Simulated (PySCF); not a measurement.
Compound: C5H9O (doublet state).
Atom-mapped SMILES: `[CH2:1]=[C:2][O:3][CH:4]([CH3:5])[CH3:6]` (hydrogens: H7, H8 on C1; H9 on C4; H10, H11, H12 on C5; H13, H14, H15 on C6)

Structure used (GFN2-xTB), in Å, numbered top down from 1:
```xyz
15
C5H9O angstrom
C      2.662   -0.252   -0.226
C      1.835    0.589   -0.789
O      0.562    0.773   -0.969
C     -0.397    0.177   -0.054
C     -0.904   -1.126   -0.661
C     -1.516    1.186    0.152
H      2.372   -1.243    0.124
H      3.715   -0.037   -0.167
H      0.120   -0.024    0.894
H     -1.399   -0.924   -1.608
H     -0.077   -1.809   -0.843
H     -1.611   -1.601    0.015
H     -2.260    0.782    0.834
H     -1.989    1.410   -0.800
H     -1.119    2.108    0.570
```

The hyperfine couplings belong to this conformer and change with its torsions.

Theory: UKS B3LYP, pcH-1 on C H O, non-relativistic, mean-field spin-orbit, GIAO (PySCF). Isolated species at its GFN2-xTB geometry (one conformer only). The geometry wasn't refined by DFT: couplings that depend on bond lengths, twists or pyramidal angles can differ widely from those at the functional's own minimum. The frame is twisted about the C1–C2 bond at this geometry (dihedral H7–C1–C2–O3 = 13°); couplings at other torsion angles weren't computed. Stability of the SCF solution: not tested.

Principal values of hyperfine tensors in MHz (contact and dipolar terms together), for some of the nuclei:

```json
{"atom": "C2", "isotope": "13C", "A1": "351.41", "A2": "368.51", "A3": "558.73"}
{"atom": "O3", "isotope": "17O", "A1": "-177.11", "A2": "-134.06", "A3": "-133.61"}
{"atom": "H7", "isotope": "1H", "A1": "134.59", "A2": "138.85", "A3": "147.17"}
{"atom": "H8", "isotope": "1H", "A1": "55.51", "A2": "59.38", "A3": "77.60"}
{"atom": "C1", "isotope": "13C", "A1": "42.47", "A2": "55.48", "A3": "77.80"}
{"atom": "C4", "isotope": "13C", "A1": "32.34", "A2": "33.06", "A3": "53.75"}
{"atom": "C5", "isotope": "13C", "A1": "3.84", "A2": "4.08", "A3": "6.77"}
{"atom": "H9", "isotope": "1H", "A1": "-9.67", "A2": "-5.93", "A3": "2.36"}
```

Task: Give the isotropic coupling of each nucleus in MHz and in mT (g = 2.0023), and the anisotropic part.

Result: a_iso = (A1 + A2 + A3)/3, Ti = Ai − a_iso; 1 mT corresponds to 28.024 MHz.

```json
{"atom": "C2", "a_iso (MHz)": "426.22", "a_iso (mT)": "15.209", "T1": "-74.81", "T2": "-57.71", "T3": "132.52"}
{"atom": "O3", "a_iso (MHz)": "-148.26", "a_iso (mT)": "-5.290", "T1": "-28.85", "T2": "14.20", "T3": "14.65"}
{"atom": "H7", "a_iso (MHz)": "140.20", "a_iso (mT)": "5.003", "T1": "-5.61", "T2": "-1.35", "T3": "6.97"}
{"atom": "H8", "a_iso (MHz)": "64.16", "a_iso (mT)": "2.290", "T1": "-8.66", "T2": "-4.78", "T3": "13.44"}
{"atom": "C1", "a_iso (MHz)": "58.58", "a_iso (mT)": "2.090", "T1": "-16.12", "T2": "-3.10", "T3": "19.22"}
{"atom": "C4", "a_iso (MHz)": "39.71", "a_iso (mT)": "1.417", "T1": "-7.38", "T2": "-6.66", "T3": "14.04"}
{"atom": "C5", "a_iso (MHz)": "4.90", "a_iso (mT)": "0.175", "T1": "-1.05", "T2": "-0.82", "T3": "1.87"}
{"atom": "H9", "a_iso (MHz)": "-4.42", "a_iso (mT)": "-0.158", "T1": "-5.26", "T2": "-1.52", "T3": "6.77"}
```

Task: What spin density at the nucleus of O3 lies behind its contact coupling (g_N = -0.75752)?

Result: a_FC = 800.24 MHz bohr³ × g_N × ρ(0)/(2S). With a_FC = -148.26 MHz and 2S = 1, ρ(0) = 0.2446 bohr⁻³. The nuclear moment is negative, so coupling and spin density have opposite signs.

Task: H12 (1H, g_N = 5.58569) isn't in the table. Its spin density at the nucleus is 0.002349 bohr⁻³. What is its contact coupling?

Result: By the same relation, a_FC = 10.50 MHz. Its full tensor has the principal values 9.20, 9.62, 12.67 MHz.

Task: Name the largest traceless tensor T of the table and describe it.

Result: C2: -74.8, -57.7, 132.5 MHz, rhombic: the two smaller values differ by 13 % of the largest.

Task: In a single crystal, with the field along each principal axis of the tensor of O3 in turn, what first-order splitting does this nucleus give (isotropic g, quadrupole terms neglected)?

Result: 6 lines (I = 5/2), spaced by |A_i|/(g × 13.996): 6.32, 4.78, 4.77 mT along the axes of A1, A2 and A3.

Cost: the PySCF run behind this (15 atoms in its input) needed 33 s on one thread of Arm Neoverse V2, with a peak memory of 0.87 GiB. The host was shared, so the time is rough.
